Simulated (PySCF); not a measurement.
# BHSCl (SMILES S[B]Cl): UCISD/STO-6G

Aim: the energy change on altering one bond length of BHSCl at UCISD/STO-6G, from 2 runs. 

The results are computed with PySCF 2.14.0.

9 further runs of the same task are left out: 9 set aside as unsound or not needed.

## (1) The molecule

BHSCl has 4 atoms, charge 0, and is taken as a doublet. SMILES: `S[B]Cl`. The shape is that of a PBE0-D4/def2-TZVP optimisation.

Bond lengths: S1–B2 1.766 Å, B2–Cl3 1.722 Å, S1–H4 1.344 Å. Angles: S1–B2–Cl3 124.8°, B2–S1–H4 96.3°.

## (2) A single-point energy at UCISD/STO-6G

start.xyz

```xyz
4
BClHS
S      0.566400    -0.789100     0.531400
B     -0.299600     0.475700    -0.345800
Cl    -2.014100     0.616000    -0.427300
H      1.802900    -0.362900     0.221400
```

job.py

```python
from pyscf import gto, ci

mol = gto.M(
    atom='start.xyz',
    charge=0,
    spin=1,
    max_memory=1860,
    verbose=3,
    basis='sto-6g',
)

myscf = mol.UHF()
myscf.conv_tol = 1e-10
myscf.kernel()
if not myscf.converged:
    myscf = myscf.newton().run(myscf.mo_coeff, myscf.mo_occ)

cisd = ci.CISD(myscf, frozen=11)
cisd.kernel()
etot = cisd.e_tot
print('E(%s) = %.9f' % ('CISD', etot))
```

Run with:

```bash
OMP_NUM_THREADS=1 python job.py
```

Standard output:

```text
converged SCF energy = -879.35491580291  <S^2> = 0.75778589  2S+1 = 2.0077708
E(UCISD) = -879.4332680145146  E_corr = -0.07835221160432307
E(CISD) = -879.433268015
```

Run time: 1.2 s. Hardware: 1 thread of Arm Neoverse V1, shared host; peak memory 0.12 GiB.

## (3) The distorted shape, same level

input.py

```python
from pyscf import gto, ci

mol = gto.M(
    atom='S 0.999415 -1.421522 0.970015; B -0.299600 0.475700 -0.345800; Cl -2.014100 0.616000 -0.427300; H 2.235915 -0.995322 0.660015',
    spin=1,
    verbose=4,
    max_memory=1860,
    basis='sto-6g',
)

hf = mol.UHF()
hf.conv_tol = 1e-10
hf.kernel()
if not hf.converged:
    hf = hf.newton().run(hf.mo_coeff, hf.mo_occ)

cisd = ci.CISD(hf, frozen=11)
cisd.kernel()
e_final = cisd.e_tot
print('E = %.10f Eh' % e_final)
```

Run with:

```bash
OMP_NUM_THREADS=1 python input.py
```

Standard output:

```text
PySCF version 2.14.0

[INPUT] num. atoms = 4
[INPUT] num. electrons = 39
[INPUT] charge = 0
[INPUT] spin (= nelec alpha-beta = 2S) = 1
[INPUT] symmetry False subgroup None
[INPUT] Mole.unit = angstrom
[INPUT] Symbol           X                Y                Z      unit          X                Y                Z       unit  Magmom
[INPUT]  1 S      0.999415000000  -1.421522000000   0.970015000000 AA    1.888620634782  -2.686287260044   1.833062686720 Bohr   0.0
[INPUT]  2 B     -0.299600000000   0.475700000000  -0.345800000000 AA   -0.566161946920   0.898942717456  -0.653467293875 Bohr   0.0
[INPUT]  3 Cl    -2.014100000000   0.616000000000  -0.427300000000 AA   -3.806097387486   1.164071292732  -0.807479973027 Bohr   0.0
[INPUT]  4 H      2.235915000000  -0.995322000000   0.660015000000 AA    4.225266987807  -1.880885985754   1.247247588105 Bohr   0.0

nuclear repulsion = 88.112957237276
number of shells = 14
number of NR pGTOs = 144
number of NR cGTOs = 24
basis = sto-6g
ecp = {}

[... 81 lines left out ...]
converged SCF energy = -879.228994912526  <S^2> = 1.085529  2S+1 = 2.3113018
[... 1 line left out ...]
******** <class 'pyscf.ci.ucisd.UCISD'> ********
CISD nocc = (np.int64(9), np.int64(8)), nmo = (13, 13)
frozen orbitals 11
max_cycle = 50
direct = 0
conv_tol = 1e-09
max_cycle = 50
max_space = 12
lindep = 0
nroots = 1
Init t2, MP2 energy = -0.0463653680018992
UCISD converged
E(UCISD) = -879.3039752073864  E_corr = -0.07498029486023383
E = -879.3039752074 Eh
```

Wall time 1.2 s (1 thread of Arm Neoverse V1, shared host); peak memory 0.12 GiB.

## (4) What came out

At UCISD/STO-6G, 11 core orbitals frozen:

```
                                                                   quantity          value
                                                  first shape: total energy  -879.43327 Eh
                          first shape: dipole moment (Hartree–Fock density)         2.51 D
    first shape: HOMO energy (Hartree–Fock orbitals) (highest over α and β)       -7.53 eV
     first shape: LUMO energy (Hartree–Fock orbitals) (lowest over α and β)        6.04 eV
                  first shape: correlation energy (11 core orbitals frozen)      -78.4 mEh
                             first shape: ⟨S²⟩ of the reference determinant          0.758
                                              distorted shape: total energy  -879.30398 Eh
                      distorted shape: dipole moment (Hartree–Fock density)         1.49 D
distorted shape: HOMO energy (Hartree–Fock orbitals) (highest over α and β)       -6.93 eV
 distorted shape: LUMO energy (Hartree–Fock orbitals) (lowest over α and β)        5.42 eV
              distorted shape: correlation energy (11 core orbitals frozen)      -75.0 mEh
                         distorted shape: ⟨S²⟩ of the reference determinant          1.086
          energy change with the S1–B2 bond stretched from 1.766 to 2.649 Å       3.518 eV
```

In words: With the S1–B2 bond stretched from 1.766 to 2.649 Å the energy rises by 3.52 eV (339 kJ/mol). The first shape isn't relaxed at this level, so the change isn't measured from a minimum. The minimal basis adds a large error of its own. Mulliken charges (first shape) of the mean-field density run from -0.24 on Cl3 to +0.15 on B2; they depend strongly on the basis. ⟨S²⟩ (distorted shape) is 1.09 where a pure doublet has 0.75: the reference is spin-contaminated. Mulliken charges (distorted shape) of the mean-field density run from -0.24 on Cl3 to +0.24 on B2; they depend strongly on the basis.
